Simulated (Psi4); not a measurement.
# BH3SO (SMILES OBS): CCSD/aug-cc-pVDZ (sweep point 4)

What is the vertical ionisation energy of BH3SO at CCSD/aug-cc-pVDZ (sweep point 4)? 

The results are computed with Psi4 1.11.

### Step 1. The system as given

BH3SO has 6 atoms, charge 0, and is taken as a singlet. SMILES: `OBS`. Geometry: relaxed at PBE0-D4/def2-TZVP. This is one conformer, not always the lowest.

Bond lengths: O1–B2 1.351 Å, B2–S3 1.813 Å, O1–H4 0.961 Å, B2–H5 1.193 Å, S3–H6 1.340 Å. Angles: O1–B2–S3 121.4°, O1–B2–H5 118.0°, S3–B2–H5 120.6°, B2–O1–H4 115.3°, B2–S3–H6 96.0°.

### Step 2. A single-point energy at CCSD/aug-cc-pVDZ (sweep point 4)

File job.dat:

```
memory 1600 MB

molecule geom {
  0 1
  O     -2.08701353    -0.17083124    -1.89312763
  B      0.10317905     0.32068652    -0.67671093
  S      0.63664873    -0.74171750     2.53620143
  H     -3.31287887    -1.10945821    -0.93617032
  H      1.68998207     1.48078939    -1.77993304
  H      2.97008255     0.22034207     2.74974048
  units bohr
  symmetry c1
}

set reference rhf
set puream true
set scf_type pk
set num_frozen_docc 7

result, w = energy('ccsd/aug-cc-pVDZ', return_wfn=True)
```

Run with:

```sh
$ psi4 -i job.dat -o job.out -n 1
```

job.out:

```text
[...]
  Running in c1 symmetry.
[...]
  Nuclear repulsion =   88.768868558049263
[...]
  Multiplicity = 1
[...]
  Nalpha       = 16
  Nbeta        = 16
[...]
    Number of basis functions: 100
[...]
   @RHF iter   1:  -498.81943914626243   -6.75143e-01   4.53901e-03 ADIIS/DIIS
[...]
   @RHF iter  12:  -498.92039705051388   -2.16005e-12   3.46806e-09 DIIS
[...]
    Orbital Energies [Eh]
    ---------------------
    Doubly Occupied:
       1A    -91.960244     2A    -20.597261     3A     -8.965223
       4A     -7.664632     5A     -6.647252     6A     -6.645921
       7A     -6.644462     8A     -1.390005     9A     -0.988803
      10A     -0.781049    11A     -0.647894    12A     -0.589523
      13A     -0.559592    14A     -0.538070    15A     -0.445543
      16A     -0.393877
[...]
  @RHF Final Energy:  -498.92039705051388
   => Energetics <=
    Nuclear Repulsion Energy =             88.7688685580492631
    One-Electron Energy =                -864.4598343732119474
    Two-Electron Energy =                 276.7705687646488286
    Total Energy =                       -498.9203970505138841
[...]
 Multipole Moments:
 ------------------------------------------------------------------------------------
     Multipole            Electronic (a.u.)      Nuclear  (a.u.)        Total (a.u.)
 ------------------------------------------------------------------------------------
 L = 1.  Multiply by 2.5417464519 to convert [e a0] to [Debye]
 Dipole X            :         -0.7685545            0.7897433            0.0211888
 Dipole Y            :         -0.5574469            0.4809352           -0.0765118
 Dipole Z            :          0.5236405           -0.3111451            0.2124954
 Magnitude           :                                                    0.2268420
[...]
      * MP2 total energy                      = -499.351658629579561
[...]
      * CCSD total energy                     = -499.381749894494646
[...]
```

It took 33 s on 1 thread of AMD EPYC 7B13 (Zen 3), shared host; peak memory 0.99 GiB.

### Step 3. The doublet cation at the same level

File job.inp:

```
memory 1.6 GB

molecule molecule1 {
  1 2
  O     -2.08701353    -0.17083124    -1.89312763
  B      0.10317905     0.32068652    -0.67671093
  S      0.63664873    -0.74171750     2.53620143
  H     -3.31287887    -1.10945821    -0.93617032
  H      1.68998207     1.48078939    -1.77993304
  H      2.97008255     0.22034207     2.74974048
  units au
  symmetry c1
}

set basis aug-cc-pVDZ
set reference uhf
set puream true
set scf_type pk
set num_frozen_docc 7
set maxiter 150

energy_value, wavefunction = energy("ccsd", return_wfn=True)
```

Run with:

```sh
$ psi4 -i job.inp -o job.out -n 1
```

job.out:

```text
[...]
  Running in c1 symmetry.
[...]
  Nuclear repulsion =   88.768868558049263
[...]
  Multiplicity = 2
[...]
  Nalpha       = 16
  Nbeta        = 15
[...]
    Number of basis functions: 100
[...]
   @UHF iter   1:  -498.44763583724438   -3.03340e-01   4.72828e-03 ADIIS/DIIS
[...]
   @UHF iter  15:  -498.57566664536751   -9.54969e-12   8.38842e-09 DIIS
[...]
   @S^2 Observed:                7.631707666E-01
[...]
    Orbital Energies [Eh]
    ---------------------
    Alpha Occupied:
       1A    -92.323096     2A    -20.819353     3A     -9.325780
       4A     -7.904452     5A     -7.021377     6A     -7.003025
       7A     -7.001408     8A     -1.606847     9A     -1.344976
      10A     -0.996963    11A     -0.915979    12A     -0.847467
      13A     -0.805725    14A     -0.799571    15A     -0.750973
      16A     -0.710928
    Alpha Virtual:
      17A     -0.128123    18A     -0.108966    19A     -0.087817
      20A     -0.084485    21A     -0.067124    22A     -0.062295
      23A     -0.047063    24A     -0.033313    25A     -0.026556
[...]
  @UHF Final Energy:  -498.57566664536751
   => Energetics <=
    Nuclear Repulsion Energy =             88.7688685580492631
    One-Electron Energy =                -855.3583494834497287
    Two-Electron Energy =                 268.0138142800329888
    Total Energy =                       -498.5756666453675052
  UHF NO Occupations:
  HONO-2 :   14  A 1.9990662
  HONO-1 :   15  A 1.9951630
[...]
 Multipole Moments:
 ------------------------------------------------------------------------------------
     Multipole            Electronic (a.u.)      Nuclear  (a.u.)        Total (a.u.)
 ------------------------------------------------------------------------------------
 L = 1.  Multiply by 2.5417464519 to convert [e a0] to [Debye]
 Dipole X            :         -0.0618764            0.7897433            0.7278669
 Dipole Y            :         -0.6457746            0.4809352           -0.1648395
 Dipole Z            :          1.5253382           -0.3111451            1.2141931
 Magnitude           :                                                    1.4252112
[...]
      * MP2 total energy                      = -498.971767090537980
[...]
      * CCSD total energy                     = -499.006450198616790
[...]
```

Wall time 83 s (1 thread of AMD EPYC 7B13 (Zen 3), shared host); peak memory 1 GiB.

### Step 4. Results

At CCSD/aug-cc-pVDZ (sweep point 4), 7 core orbitals frozen:

```
                                                                  quantity          value
                                               singlet BH3SO: total energy  -499.38175 Eh
                        singlet BH3SO: HOMO energy (Hartree–Fock orbitals)      -10.72 eV
                        singlet BH3SO: LUMO energy (Hartree–Fock orbitals)        1.01 eV
                      singlet BH3SO: HOMO–LUMO gap (Hartree–Fock orbitals)       11.73 eV
                singlet BH3SO: correlation energy (7 core orbitals frozen)     -461.4 mEh
                                              singlet BH3SO: T1 diagnostic          0.014
                                              doublet cation: total energy  -499.00645 Eh
doublet cation: HOMO energy (Hartree–Fock orbitals) (highest over α and β)      -19.14 eV
 doublet cation: LUMO energy (Hartree–Fock orbitals) (lowest over α and β)       -8.25 eV
               doublet cation: correlation energy (7 core orbitals frozen)     -430.8 mEh
                         doublet cation: ⟨S²⟩ of the reference determinant          0.763
                                             doublet cation: T1 diagnostic          0.032
                        vertical ionisation energy (to the doublet cation)      10.212 eV
```

In words: Removing an electron at fixed nuclei costs 10.21 eV (236 kcal/mol).
